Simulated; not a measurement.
Input:

Input:
```yaml
crystal:
  periodic: [false, false, false]
  atoms:
    - {symbol: O, position_ang: [0.11348092, 1.80590888, -0.04344731]}
    - {symbol: C, position_ang: [0.03074788, 0.53424790, 0.26516570]}
    - {symbol: H, position_ang: [0.03371027, 0.51762738, 1.38982028]}
    - {symbol: C, position_ang: [-1.30290838, -0.14993921, -0.11666589]}
    - {symbol: C, position_ang: [1.25778137, -0.31992781, -0.12840370]}
    - {symbol: H, position_ang: [-1.34863087, -0.22953094, -1.20032687]}
    - {symbol: H, position_ang: [1.28394699, -0.40322173, -1.21254382]}
    - {symbol: H, position_ang: [-2.14247025, 0.45361587, 0.21721563]}
    - {symbol: H, position_ang: [2.17318721, 0.16567272, 0.19865016]}
    - {symbol: H, position_ang: [-1.36769548, -1.14195559, 0.32030597]}
    - {symbol: H, position_ang: [1.19413164, -1.31274607, 0.30737961]}
basis:
  gaussian:
    orbitals: def2-TZVP
hamiltonian:
  xc: b3lyp
  dispersion: d3bj
magnetization: {spin_polarized: true, initial_magnetization: 1}
relax: {f_tol: 0.002, max_steps: 150}
```

What final total energy does it print?

-193.78111 Eh (B3LYP-D3(BJ)/def2-TZVP). The basis has 166 functions.
